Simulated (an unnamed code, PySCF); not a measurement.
Species: Si2H4, charge 0, multiplicity 1. SMILES: [SiH][SiH3]
Structure (B3LYP-D3(BJ)/def2-TZVP (unnamed code) minimum search):
```
Si
H 1 1.4846
H 1 1.4893 2 107.80
H 1 1.4893 2 107.80 3 -116.32
Si 1 2.3971 2 114.30 3 121.84
H 5 1.5236 1 88.28 2 -180.00
```
Unstable Hartree-Fock reference: [SiH][SiH3].

Wanted: enthalpy of formation at 298 K (from the atomisation energy, B3LYP-D3(BJ)/def2-TZVP harmonic zero-point and thermal terms from PySCF, and the atoms' enthalpies of formation in the G2/97 table, which holds older values for B and Si; no spin-orbit terms, and no core term in the frozen-core levels), in kcal/mol. Cores are frozen in the correlated levels unless marked. Open shells are spin-unrestricted. Spin-orbit coupling is left out. No relativistic terms. The coupled-cluster limit lacks core correlation, which all-electron functionals hold. Basis-set limits of correlation are two-point, X^-3; Hartree-Fock from the larger set.

```tsv
level	program	enthalpy of formation at 298 K (kcal/mol)
BLYP/def2-TZVPD	unnamed code	80.0
revPBE-D3(BJ)/def2-TZVPD	unnamed code + dftd3	81.3
```

### Question
Estimate the value at CCSD(T)/CBS(cc-pV(T+d)Z,cc-pV(Q+d)Z) as computed with the unnamed code.

### Answer
69.8 kcal/mol, so revPBE-D3(BJ)/def2-TZVPD differs from it by 11.5 kcal/mol.
